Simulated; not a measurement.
in.yaml

```yaml
crystal:
  periodic: [false, false, false]
  atoms:
    - {symbol: Ta, position_ang: [-0.198620, 0.001311, 0.001055]}
    - {symbol: N, position_ang: [2.039579, -0.013462, -0.010831]}
    - {symbol: H, position_ang: [2.431818, -0.955626, -0.007922]}
    - {symbol: H, position_ang: [2.445429, 0.457999, 0.798207]}
    - {symbol: H, position_ang: [2.436730, 0.449352, -0.829126]}
basis:
  gaussian: {orbitals: def2-SVP}
total_charge: 1
magnetization: {spin_polarized: true, initial_magnetization: 4}
correlation: {method: ccsdt_q, electrons: outside_noble_gas}
```

```sh
$ dft run in.yaml --threads 2 --pin off --events-out ev --progress --plain --max-ram 24576MiB --backend cuda --devices 0, --max-vram 18GiB
```

Log:

```
1183 factors; integrals over basis functions are off by at most 1.4e-7 eV
mean field evaluation 1: about -3050.0964 eV, gradient 3.4e1 eV
mean field evaluation 2: about -3050.1001 eV, gradient 3.4e1 eV
mean field evaluation 4: about -3055.4617 eV, gradient 2.4e0 eV
mean field evaluation 8: about -3055.5726 eV, gradient 1.7e-1 eV
mean field evaluation 16: about -3053.8317 eV, gradient 2.0e1 eV
mean field evaluation 32: about -3055.5739 eV, gradient 4.6e-3 eV
mean field evaluation 64: about -3055.5601 eV, gradient 3.4e-1 eV
mean field evaluation 96: about -3055.3846 eV, gradient 5.3e0 eV
mean field evaluation 128: about -3055.5739 eV, gradient 3.0e-3 eV
mean field evaluation 160: about -3055.5739 eV, gradient 3.0e-3 eV
...
cycle  28  -6.64967469 eV  change   -2.8e-7 eV  update   5.0e-6
cycle  29  -6.64967530 eV  change   -6.1e-7 eV  update   4.4e-6
cycle  30  -6.64967560 eV  change   -2.9e-7 eV  update   4.1e-6
cycle  31  -6.64967595 eV  change   -3.6e-7 eV  update   3.8e-6
cycle  32  -6.64967613 eV  change   -1.8e-7 eV  update   3.4e-6
cycle  33  -6.64967609 eV  change    4.1e-8 eV  update   2.9e-6
cycle  34  -6.64967626 eV  change   -1.7e-7 eV  update   2.5e-6
cycle  35  -6.64967674 eV  change   -4.9e-7 eV  update   2.0e-6
cycle  36  -6.64967669 eV  change    5.4e-8 eV  update   1.5e-6
cycle  37  -6.64967662 eV  change    7.0e-8 eV  update   1.2e-6
perturbative correction -0.01016502 eV, -0.0003735575 hartree
Total energy: -3062.23374327 eV, -112.5350144085 hartree
```

Ran on 2 threads of AMD EPYC 7R13 with a shared H100 80 GB, shared host: 54 s wall, 0.87 GiB peak host memory.
